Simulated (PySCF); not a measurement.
# NH3S (Thiohydroxylamine) at 6 levels

We compute a comparison of 6 runs (HF/STO-3G, M06-2X/def2-TZVPP, r2SCAN/def2-TZVPP, wB97M-V/def2-TZVPP, SCS-MP2/def2-TZVPP, CCSD(T)/def2-TZVPP) of NH3S (Thiohydroxylamine). The job is set up through a Python script.

The results are computed with PySCF 2.14.0.

3 further runs of the same task are left out: 3 set aside as unsound or not needed. Runs told in other sessions of the task aren't counted.

**1. The structure to begin with**

NH3S has 5 atoms, charge 0, and is taken as a singlet. SMILES: `NS`. The shape is that of a GFN2-xTB optimisation. This is one conformer, not always the lowest.

Bond lengths: N1–S2 1.719 Å, N1–H3 1.015 Å, N1–H4 1.015 Å, S2–H5 1.338 Å. Angles: N1–S2–H5 95.5°, S2–N1–H3 109.8°, S2–N1–H4 109.7°, H3–N1–H4 108.9°.

**2. A single-point energy at HF/STO-3G (run 1)**

Input file start.xyz:

```xyz
5

N     -0.162760    -0.507400    -0.231700
S      0.168270     0.954370     0.610330
H      0.015040    -1.300690     0.375430
H     -1.135990    -0.524720    -0.519210
H      1.115440     1.378440    -0.234860
```

Input file run.py:

```python
from pyscf import gto

mol = gto.M(
    atom='start.xyz',
    verbose=3,
    max_memory=1860,
    charge=0,
    basis='sto-3g',
)

mf = mol.RHF()
mf.conv_tol = 1e-10
mf.kernel()
if not mf.converged:
    mf = mf.newton().run(mf.mo_coeff, mf.mo_occ)

etot = mf.e_tot
print('E(%s) = %.9f' % ('HF', etot))
```

Launch:

```
OMP_NUM_THREADS=1 python run.py
```

The program printed:

```text
converged SCF energy = -448.618922030571
E(HF) = -448.618922031
```

Wall time 0.74 s (1 thread of Arm Neoverse V1, shared host); peak memory 0.12 GiB.

**3. The energy at M06-2X/def2-TZVPP (run 2)**

Input file input.py:

```python
from pyscf import gto, dft

molecule = gto.Mole()
molecule.atom = '''
N     -0.307572    -0.958847    -0.437850
S      0.317984     1.803498     1.153357
H      0.028421    -2.457948     0.709460
H     -2.146710    -0.991577    -0.981165
H      2.107876     2.604874    -0.443821
'''
molecule.basis = 'def2-tzvpp'
molecule.unit = 'bohr'
molecule.charge = 0
molecule.verbose = 4
molecule.max_memory = 1860
molecule.build()

ks = dft.RKS(molecule, xc='m06-2x')
ks.conv_tol = 1e-10
ks.grids.level = 5
ks.kernel()
if not ks.converged:
    ks = ks.newton().run(ks.mo_coeff, ks.mo_occ)

energy = ks.e_tot
print(f'total energy: {energy:.8f} hartree')
```

Launch:

```
OMP_NUM_THREADS=1 python input.py
```

The program printed:

```text
PySCF version 2.14.0

[... 74 lines left out ...]
converged SCF energy = -454.719448115971
total energy: -454.71944812 hartree
```

Run time: 32 s. Hardware: 1 thread of Arm Neoverse V1, shared host; peak memory 0.66 GiB.

Run 3 isn't shown in full; the table further down has it.

**4. A single-point energy at wB97M-V/def2-TZVPP (run 4)**

Input file input.py:

```python
from pyscf import gto, dft

mol = gto.M(
    atom='''
N     -0.307572    -0.958847    -0.437850
S      0.317984     1.803498     1.153357
H      0.028421    -2.457948     0.709460
H     -2.146710    -0.991577    -0.981165
H      2.107876     2.604874    -0.443821
''',
    unit='bohr',
    max_memory=1860,
    basis='def2-tzvpp',
    spin=0,
    verbose=3,
)

myscf = dft.RKS(mol, xc='wb97m-v')
myscf.conv_tol = 1e-10
myscf.nlcgrids.level = 1
myscf.grids.level = 5
myscf.kernel()
if not myscf.converged:
    myscf = myscf.newton().run(myscf.mo_coeff, myscf.mo_occ)

e_final = myscf.e_tot
print('Final energy', e_final)
```

Launch:

```
OMP_NUM_THREADS=1 python input.py
```

The program printed:

```text
converged SCF energy = -454.717027397144
Final energy -454.7170273971443
```

It took 60 s on 1 thread of Arm Neoverse V1, shared host; peak memory 0.67 GiB.

Run 5 isn't shown in full; the table further down has it.

**5. The energy at CCSD(T)/def2-TZVPP (run 6)**

Input file job.py:

```python
from pyscf import gto, scf, cc

molecule = gto.M(
    atom='''
N   -0.162760  -0.507400  -0.231700
S    0.168270   0.954370   0.610330
H    0.015040  -1.300690   0.375430
H   -1.135990  -0.524720  -0.519210
H    1.115440   1.378440  -0.234860
''',
    verbose=3,
    max_memory=1860,
    basis='def2-tzvpp',
    spin=0,
)

calc0 = scf.RHF(molecule)
calc0.conv_tol = 1e-10
calc0.kernel()
if not calc0.converged:
    calc0 = calc0.newton().run(calc0.mo_coeff, calc0.mo_occ)

mycc = cc.CCSD(calc0, frozen=6)
mycc.kernel()
e_t = mycc.ccsd_t()
etot = mycc.e_tot + e_t
print('Final energy', etot)
```

Launch:

```
OMP_NUM_THREADS=1 python job.py
```

The program printed:

```text
converged SCF energy = -453.742344209498
E(CCSD) = -454.1684466778722  E_corr = -0.4261024683743186
CCSD(T) correction = -0.0171073534414638
Final energy -454.18555403131364
```

Wall time 46 s (1 thread of Arm Neoverse V1, shared host); peak memory 0.92 GiB.

**6. All runs side by side**

| run | level | integration grid | nlc grid | energy (Eh) | dipole moment (D) of the reference | HOMO energy (eV) | LUMO energy (eV) | wall time |
| --- | --- | --- | --- | --- | --- | --- | --- | --- |
| 1 | HF/STO-3G | – | – | -448.618922 | 0.78 | -7.39 | 11.96 | 0.74 s |
| 2 | M06-2X/def2-TZVPP | 5 | – | -454.719448 | 1.01 | -8.24 | 0.83 | 32 s |
| 3 | r2SCAN/def2-TZVPP | 5 | – | -454.704789 | 1.13 | -5.98 | -0.62 | 31 s |
| 4 | wB97M-V/def2-TZVPP | 5 | 1 | -454.717027 | 1.03 | -9.27 | 1.81 | 60 s |
| 5 | SCS-MP2/def2-TZVPP | – | – | -454.141272 | 1.02 | -9.98 | 3.14 | 3.6 s |
| 6 | CCSD(T)/def2-TZVPP | – | – | -454.185554 | 1.02 | -9.98 | 3.14 | 46 s |

**7. What came out**

| quantity | value |
| --- | --- |
| run 6: total energy | -454.18555 Eh |
| run 6: dipole moment (Hartree–Fock density) | 1.02 D |
| run 6: HOMO energy (Hartree–Fock orbitals) | -9.98 eV |
| run 6: LUMO energy (Hartree–Fock orbitals) | 3.14 eV |
| run 6: HOMO–LUMO gap (Hartree–Fock orbitals) | 13.12 eV |
| run 6: correlation energy (6 core orbitals frozen) | -443.2 mEh |
| run 6: (T) correction | -17.11 mEh |
| run 6: T1 diagnostic | 0.010 |

What this shows: Over runs 1, 2, 3, 4 the dipole moment (its size) runs from 0.78 D (HF/STO-3G) to 1.13 D (r2SCAN/def2-TZVPP). The two ends differ in method and basis. Over runs 1, 2, 3, 4 the HOMO–LUMO gap runs from 5.36 eV (r2SCAN/def2-TZVPP) to 19.35 eV (HF/STO-3G). Totals of different functionals can't be ranked against each other. In run 1 the basis is minimal, so the values are rough. All runs together took 2.9 min, the longest 60 s.
